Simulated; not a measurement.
Geometry (Å), basis def2-TZVPD:
```xyz
6

C     -0.62773     0.18258     0.08635
O      0.68088    -0.32580    -0.06664
H     -0.99069     0.05099     1.11970
H     -1.33337    -0.31310    -0.60156
H     -0.61695     1.28213    -0.14838
H      1.26037     0.49093    -0.35477
```

Output of a run of the program:

```
WARN dft: RAYON_NUM_THREADS=1 ignored (pool sized by the plan → 1); use --threads N
Functional definition: wB97X
integrals: 0.03 GiB planned
562 factors; their error is unknown
integrals: 0.06 GiB planned
243 factors; integrals over basis functions are off by at most 1.5e-5 eV
mean field: 0.37 GiB planned
mean field evaluation 1: about -3146.2910 eV, gradient 4.0e1 eV
mean field evaluation 2: about -3146.2475 eV, gradient 4.3e1 eV
mean field evaluation 4: about -3149.2201 eV, gradient 1.3e0 eV
mean field evaluation 8: about -3149.2050 eV, gradient 4.1e-1 eV
mean field evaluation 16: about -3149.2052 eV, gradient 2.9e-5 eV
mean field -3149.20523231 eV, -115.7311576796 hartree, gradient 2.9e-5 eV, S^2 0.000000; 0 other end points of the search recorded, 0 dependent functions left out
reference -3149.20519801 eV, -115.7311564189 hartree; 9, 9 occupied and 104, 104 virtual orbitals, 562 factors
Total energy: -3149.20519801 eV, -115.7311564189 hartree
```

### Question
Write an input that produces this run.

### Answer
One answer among several that fit: 
Input:
```yaml
crystal:
  periodic: [false, false, false]
  atoms:
    - {symbol: C, position_ang: [-0.62772993, 0.18257588, 0.08635453]}
    - {symbol: O, position_ang: [0.68087813, -0.32580142, -0.06663957]}
    - {symbol: H, position_ang: [-0.99068994, 0.05099455, 1.11969825]}
    - {symbol: H, position_ang: [-1.33337416, -0.31309943, -0.60155904]}
    - {symbol: H, position_ang: [-0.61695113, 1.28213319, -0.14837849]}
    - {symbol: H, position_ang: [1.26036975, 0.49092782, -0.35477130]}
basis:
  gaussian:
    orbitals: def2-TZVPD
hamiltonian:
  xc: {name: wB97X}
```
